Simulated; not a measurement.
A run for the program: U-PBE/cc-pVTZ on CH, 2S+1 = 2, a point of a bond scan (R = 1.011 Å).

Input:
```yaml
crystal:
  periodic: [false, false, false]
  atoms:
    - {symbol: C, position_ang: [-0.00000000, -0.00000000, -0.16050996]}
    - {symbol: H, position_ang: [0.00000000, 0.00000000, 0.85070279]}
basis:
  gaussian:
    orbitals: cc-pVTZ
hamiltonian:
  xc: {name: PBE}
magnetization: {spin_polarized: true, initial_magnetization: 1}
```

Output:

```
WARN dft: RAYON_NUM_THREADS=1 ignored (pool sized by the plan → 1); use --threads N
Functional definition: PBE
integrals: 0.00 GiB planned
224 factors; their error is unknown
mean field: 0.07 GiB planned
mean field evaluation 1: about -1044.5508 eV, gradient 1.3e1 eV
mean field evaluation 2: about -1044.7520 eV, gradient 1.1e1 eV
mean field evaluation 4: about -1045.4473 eV, gradient 1.7e-1 eV
mean field evaluation 8: about -1045.4422 eV, gradient 4.3e-4 eV
mean field evaluation 16: about -1045.4575 eV, gradient 2.6e-3 eV
mean field evaluation 32: about -1045.4421 eV, gradient 9.0e-2 eV
mean field -1045.45752107 eV, -38.4198552629 hartree, gradient 4.0e-5 eV, S^2 0.918519; 6 other end points of the search recorded, 0 dependent functions left out
reference -1045.45754407 eV, -38.4198561080 hartree; 4, 3 occupied and 40, 41 virtual orbitals, 224 factors
Total energy: -1045.45754407 eV, -38.4198561080 hartree
```

The calculation finished and met its thresholds. Its determinant has ⟨S²⟩ = 0.92, a mixture of spin states.

Cost: very roughly 1.0 core-seconds.
